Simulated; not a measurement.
Run this with the Python package of the program (0.2.0) and show what comes out.

Script `ip_c3h5fo.py`:
```python
# -*- coding: utf-8 -*-
'''Removing and adding an electron on C3H5FO at fixed geometry.'''

import dft
from ase import Atoms

BASIS_SET = 'def2-SVPD'
FUNCTIONAL = 'PBE0'


def single_point(molecule, charge=0, unpaired=0):
    calc = molecule.calculation().basis(gaussian=BASIS_SET).functional(FUNCTIONAL)
    if charge:
        calc = calc.charge(charge)
    if unpaired:
        calc = calc.spin('collinear', total=unpaired)
    return calc.run().report['free_energy_ev']


def main():
    atoms = Atoms(['F', 'C', 'C', 'C', 'O', 'H', 'H', 'H', 'H', 'H'], positions=[
        (-1.9122, -0.627, -0.371),
        (-1.0403, 0.1867, 0.2279),
        (0.191, 0.4899, -0.5988),
        (0.9412, -0.5672, 0.2899),
        (-0.2565, -0.5636, 1.1853),
        (-1.482, 1.0945, 0.6863),
        (0.1918, 0.2469, -1.6439),
        (0.662, 1.5138, -0.4557),
        (1.801, -0.2633, 0.8272),
        (0.9872, -1.5618, -0.1443),
    ])
    geometry = dft.Crystal.molecule_from_ase(atoms)

    # total-energy differences at one geometry
    parent = single_point(geometry, 0, 0)
    cation = single_point(geometry, 1, 1)
    print(f'E(N)   = {parent:.5f} eV')
    print(f'E(N-1) = {cation:.5f} eV  (1 unpaired)')
    print(f'vertical ionisation energy {cation - parent:.3f} eV')
    anion = single_point(geometry, -1, 1)
    print(f'E(N+1) = {anion:.5f} eV  (1 unpaired)')
    print(f'vertical electron affinity {parent - anion:.3f} eV' + ('' if anion < parent else ' (unbound in this basis)'))
    print(f'fundamental gap IP - EA = {cation + anion - 2 * parent:.3f} eV')


if __name__ == '__main__':
    main()
```

Output of `python ip_c3h5fo.py`:
```text
E(N)   = -7941.24502 eV
E(N-1) = -7930.74008 eV  (1 unpaired)
vertical ionisation energy 10.505 eV
E(N+1) = -7939.37693 eV  (1 unpaired)
vertical electron affinity -1.868 eV (unbound in this basis)
fundamental gap IP - EA = 12.373 eV
```

At this unrelaxed geometry removing an electron costs 10.50 eV and an added one is unbound in this basis (by 1.87 eV).

What to keep in mind:
- Total energies depend on the basis set; only differences at equal settings carry meaning.
- The geometry is a force-field or estimated start, not a minimum of this method, and the basis set is short of its limit. All parts are taken at fixed geometry, without zero-point energy. At an unrelaxed start these energies can be a whole eV from those at the minimum, and a small affinity can change sign.
- A negative electron affinity means that the anion is unbound here; its size hangs on the basis and tends to about zero as the basis grows, and so does its part in any gap built on it.
- Finished in 57 s on 1 thread of Arm Neoverse V1 (shared host), peak memory 0.5 GiB.

(A comment or docstring line of the script was reworded after the run, the code is as it ran; lines on the test bed's own set-up are left out of the output.)
